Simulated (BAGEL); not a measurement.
**HF/3-21G (density fitting with qzvpp-jkfit) run of BNH3Cl (SMILES NBCl)**

What is the vertical electron affinity of BNH3Cl at HF/3-21G (density fitting with qzvpp-jkfit)? 

Program for the calculation: BAGEL 1.2.2.

5 further runs of the same task are left out: 4 that didn't finish, 1 set aside as unsound or not needed.

**1. The molecule**

BNH3Cl has 6 atoms, charge 0, and is taken as a singlet. As SMILES, `NBCl`. The coordinates come from a PBE0-D4/def2-TZVP relaxation.

Bond lengths: N1–B2 1.383 Å, B2–Cl3 1.768 Å, N1–H4 1.005 Å, N1–H5 1.006 Å, B2–H6 1.191 Å. Angles: N1–B2–Cl3 119.7°, N1–B2–H6 121.5°, Cl3–B2–H6 118.8°, B2–N1–H4 122.2°, B2–N1–H5 123.2°, H4–N1–H5 114.7°.

**2. A single-point energy at HF/3-21G (density fitting with qzvpp-jkfit)**

Input file calc.json:

```json
{ "bagel": [

{
  "title": "molecule",
  "basis": "3-21g",
  "df_basis": "qzvpp-jkfit",
  "angstrom": "true",
  "geometry": [
    { "atom": "N", "xyz": [      -0.395600,      -0.007800,      -0.658000 ] },
    { "atom": "B", "xyz": [       0.369600,      -0.158900,       0.483700 ] },
    { "atom": "Cl", "xyz": [       0.529900,       1.189300,       1.616000 ] },
    { "atom": "H", "xyz": [      -0.511800,      -0.749300,      -1.326600 ] },
    { "atom": "H", "xyz": [      -0.878600,       0.844500,      -0.888200 ] },
    { "atom": "H", "xyz": [       0.928800,      -1.181900,       0.727100 ] }
  ]
},

{ "title": "hf" },

{ "title": "print", "file": "orbitals.molden", "orbitals": "true" }

]}
```

Launch:

```bash
$ BAGEL_NUM_THREADS=1 BAGEL calc.json > calc.out
```

What it wrote:

```text
* using 1 threads per process

  ===============================================================
  ===============================================================

  *** Geometry ***

  { "atom" : "N", "xyz" : [     -0.747576,     -0.014740,     -1.243440 ] },
  { "atom" : "B", "xyz" : [      0.698443,     -0.300277,      0.914061 ] },
  { "atom" : "Cl", "xyz" : [      1.001366,      2.247451,      3.053797 ] },
  { "atom" : "H", "xyz" : [     -0.967162,     -1.415972,     -2.506911 ] },
  { "atom" : "H", "xyz" : [     -1.660313,      1.595874,     -1.678455 ] },
  { "atom" : "H", "xyz" : [      1.755178,     -2.233467,      1.374020 ] },

  Number of auxiliary basis functions:      334

  Since a DF basis is specified, we compute 2- and 3-index integrals:
    o Being stored without compression. Storage requirement is 0.004 GB

  Number of basis functions:       37
  Number of electrons      :       32

    * METHOD: MOLECULE                             0.06

  *** RHF ***

  === Nuclear Repulsion ===
    85.3981535376

      * DIIS with orbital gradients will be used.

  === RHF iteration (3-21g) ===
      0       -537.73454441          0.02754754           0.01
      1       -537.80117353          0.01320598           0.01
      2       -537.81660370          0.00184857           0.01
      3       -537.81716227          0.00031769           0.01
      4       -537.81718656          0.00007757           0.01
      5       -537.81718867          0.00001751           0.01
      6       -537.81718878          0.00000491           0.01
      7       -537.81718879          0.00000120           0.01
      8       -537.81718879          0.00000029           0.01
      9       -537.81718879          0.00000008           0.01
     10       -537.81718879          0.00000002           0.01
     11       -537.81718879          0.00000001           0.01
    * SCF iteration converged.

    * Permanent dipole moment:
           (    0.539061,     0.545191,     1.225912) a.u.

    * METHOD: HF                                   0.18

    * METHOD: PRINT                                0.00

  ===============================================================
```

Wall time 0.5 s (1 thread of Arm Neoverse V2, shared host); peak memory 0.083 GiB.

**3. The doublet anion**

Input file job.json:

```json
{ "bagel": [

{
  "title": "molecule",
  "basis": "3-21g",
  "df_basis": "qzvpp-jkfit",
  "angstrom": "true",
  "geometry": [
    { "atom": "N", "xyz": [   -0.395600,   -0.007800,   -0.658000 ] },
    { "atom": "B", "xyz": [    0.369600,   -0.158900,    0.483700 ] },
    { "atom": "Cl", "xyz": [    0.529900,    1.189300,    1.616000 ] },
    { "atom": "H", "xyz": [   -0.511800,   -0.749300,   -1.326600 ] },
    { "atom": "H", "xyz": [   -0.878600,    0.844500,   -0.888200 ] },
    { "atom": "H", "xyz": [    0.928800,   -1.181900,    0.727100 ] }
  ]
},
{
  "title": "uhf",
  "charge": -1,
  "nopen": 1
},
{
  "title": "print",
  "file": "orbitals.molden",
  "orbitals": "true"
}

]}
```

Launch:

```bash
$ BAGEL_NUM_THREADS=1 BAGEL job.json > job.out
```

What it wrote:

```text
* using 1 threads per process

  ===============================================================
  ===============================================================

  *** Geometry ***

  { "atom" : "N", "xyz" : [     -0.747576,     -0.014740,     -1.243440 ] },
  { "atom" : "B", "xyz" : [      0.698443,     -0.300277,      0.914061 ] },
  { "atom" : "Cl", "xyz" : [      1.001366,      2.247451,      3.053797 ] },
  { "atom" : "H", "xyz" : [     -0.967162,     -1.415972,     -2.506911 ] },
  { "atom" : "H", "xyz" : [     -1.660313,      1.595874,     -1.678455 ] },
  { "atom" : "H", "xyz" : [      1.755178,     -2.233467,      1.374020 ] },

  Number of auxiliary basis functions:      334

  Since a DF basis is specified, we compute 2- and 3-index integrals:
    o Being stored without compression. Storage requirement is 0.004 GB

  Number of basis functions:       37
  Number of electrons      :       32

    * METHOD: MOLECULE                             0.06

  *** Open-shell HF ***

  === Nuclear Repulsion ===
    85.3981535376

      * DIIS with orbital gradients will be used.

  === UHF iteration (3-21g) ===
      0       -537.56930794          0.06414594           0.02
      1       -537.66450959          0.02743539           0.02
      2       -537.68023971          0.01462470           0.02
      3       -537.68495085          0.00093677           0.02
      4       -537.68511991          0.00018738           0.02
      5       -537.68514748          0.00007181           0.02
      6       -537.68516069          0.00002575           0.02
      7       -537.68516302          0.00000726           0.02
      8       -537.68516334          0.00000327           0.02
      9       -537.68516340          0.00000054           0.02
     10       -537.68516340          0.00000016           0.02
     11       -537.68516340          0.00000009           0.02
     12       -537.68516340          0.00000003           0.02
     13       -537.68516340          0.00000001           0.02
    * SCF iteration converged.

    * S^2 (UHF) is 0.7612

    * Permanent dipole moment:
           (    0.625797,    -0.534620,     0.667885) a.u.

    * METHOD: UHF                                  0.34

    * METHOD: PRINT                                0.00

  ===============================================================
```

It took 0.67 s on 1 thread of Arm Neoverse V2, shared host; peak memory 0.083 GiB.

**4. What came out**

At HF/3-21G (density fitting with qzvpp-jkfit):

| quantity | value |
| --- | --- |
| singlet BNH3Cl: total energy | -537.81719 Eh |
| singlet BNH3Cl: dipole moment | 3.68 D |
| singlet BNH3Cl: HOMO energy | -11.70 eV |
| singlet BNH3Cl: LUMO energy | 4.42 eV |
| singlet BNH3Cl: HOMO–LUMO gap | 16.11 eV |
| doublet anion: total energy | -537.68516 Eh |
| doublet anion: ⟨S²⟩ | 0.761 |
| vertical electron affinity (to the doublet anion) | -3.593 eV |

The anion lies 3.59 eV (347 kJ/mol) above the neutral: the electron isn't bound at this level, and such a value depends on the basis. Without diffuse functions anions come out too high. Hartree–Fock misses the correlation that binds many anions.
